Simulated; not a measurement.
2H-SiC, relaxed (plane waves) with several semilocal functionals. Each gives its own volume and its own bulk modulus:

| level | V0 (Å³/atom) | bulk modulus (GPa) | ln V0 | ln B0 |
|---|---|---|---|---|
| LDA | 10.145 | 230.6 | 2.3170 | 5.4407 |
| PBEsol-D3(BJ) | 10.165 | 229.7 | 2.3190 | 5.4368 |
| PBE-D3(BJ) | 10.282 | 222.2 | 2.3304 | 5.4036 |
| PBE-D4 | 10.303 | 220.7 | 2.3324 | 5.3968 |
| PBE | 10.503 | 213.5 | 2.3517 | 5.3636 |
| RPBE | 10.661 | 206.3 | 2.3666 | 5.3293 |

### Question
Fit a straight line to ln B0 against ln V0. What does it predict for rVV10, whose volume is 10.606 Å³/atom?

### Answer
With x = ln V0 and y = ln B0: means 2.33618 and 5.39513; Σ(Δx Δy) = -0.004137, Σ(Δx²) = 0.001877, so the slope is -2.20. At x = 2.3614 the line gives y = 5.39513 + (-2.20) × (2.3614 − 2.33618) = 5.3396, or 208.4 GPa. The run with rVV10 gives 206.0 GPa, -1.2 % from the line. The rows used scatter about it by up to 0.7 %, while the largest value lies 12 % above the smallest. For comparison, PBE's own equation of state has B′ = 3.9, the slope −d ln B/d ln V at a fixed functional; the two needn't agree, since functionals also differ at one volume.

The program's density-functional and Hartree–Fock values are scalar-relativistic unless marked +SOC, with PAW data made under PBE.

The program is an electronic-structure code.
